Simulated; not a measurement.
System: cubic perovskite BaSnO₃. Method: PBE0 (plane waves, PAW).

Settings: plane-wave cutoff 520 eV, 6×6×6 k mesh, scalar-relativistic PAW data made under PBE.

Computed at the level's own relaxed cell.

Hill averages of the elastic tensor: K = 161.0 GPa, G = 102.6 GPa. Volume 13.993 Å³/atom, mean atomic mass 60.807 u.

Question: Work out the density, the sound velocities of a polycrystal and the elastic Debye temperature at this level.

Answer: ρ = 1.66054 × 60.807/13.993 = 7.216 g/cm³. v_l = √[(K + 4G/3)/ρ] = 6.424 km/s and v_t = √(G/ρ) = 3.771 km/s. The mean follows from 3/v_m³ = 1/v_l³ + 2/v_t³: v_m = 4.180 km/s. Θ_D = (ħ/k_B) v_m (6π²/V)^(1/3) = 76.38 K Å s/km × 4.180 × 1.6175 Å⁻¹ = 516 K, counting all atoms of the cell.

The program is an electronic-structure code.
